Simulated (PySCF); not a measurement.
Predicted microwave data (PBE0-D3(BJ)/def2-SVP geometry optimisation, gas phase in PySCF) for one isomer of C4H7F:

- Rotational constants: A = 12857, B = 3188, C = 2869 MHz
- Dipole components: |μa| = 1.49 D, |μb| = 0.95 D, |μc| = 0.13 D
- Inertial defect: -21.66 u·Å²
- κ: -0.94

Question: Which candidate fits, each taken in the one conformer that was computed?
A. `[F:1][CH2:2][CH:3]1[CH2:4][CH2:5]1` with F1–C2–C3–C4 -150°
B. `[CH2:1]=[C:2]([CH3:3])[CH2:4][F:5]` with C1–C2–C4–F5 2°
C. `[F:1][CH:2]1[CH2:3][CH2:4][CH2:5]1` with F1–C2–C3–C4 -142°, C2–C3–C4–C5 21°, C3–C4–C5–C2 -21°, F1–C2–C5–C4 142°
D. `C/C=C(/C)F`
E. `[CH3:1]/[CH:2]=[CH:3]\[CH2:4][F:5]` with C2–C3–C4–F5 -135°

Answer: A. It is FCC1CC1, a near-prolate asymmetric top, point group C1. The candidates at the same level (rigid rotor, commonest isotopes):

| SMILES | A (MHz) | B (MHz) | C (MHz) | μa (D) | μb (D) | μc (D) | Δ (u·Å²) | point group | rotor |
| --- | --- | --- | --- | --- | --- | --- | --- | --- | --- |
| C/C=C\CF | 13457 | 2489 | 2264 | 1.92 | 0.31 | 0.88 | -17.36 | C1 | near-prolate asymmetric top |
| FC1CCC1 | 10366 | 4322 | 3440 | 1.61 | 0.00 | 0.48 | -18.78 | Cs | asymmetric top |
| C=C(C)CF | 9122 | 3677 | 2710 | 1.54 | 1.17 | 0.02 | -6.37 | near Cs | asymmetric top |
| C/C=C(/C)F | 9503 | 3624 | 2712 | 0.25 | 1.30 | 0.01 | -6.32 | – | asymmetric top |
| FCC1CC1 | 12857 | 3188 | 2869 | 1.49 | 0.95 | 0.13 | -21.66 | C1 | near-prolate asymmetric top |

`C/C=C\CF` has B 22 % too low; `FC1CCC1` has B 36 % too high; `C=C(C)CF` has A 29 % too low; `C/C=C(/C)F` has A 26 % too low. No structure here is proved a minimum.

Timing: 5 timed runs behind this (PBE0-D3(BJ)/def2-SVP geometry optimisation; inputs of 12 atoms) needed 29 to 44 s of wall time each (median 32 s), on one thread of Arm Neoverse V1 (where recorded). Some hosts were shared with other jobs.
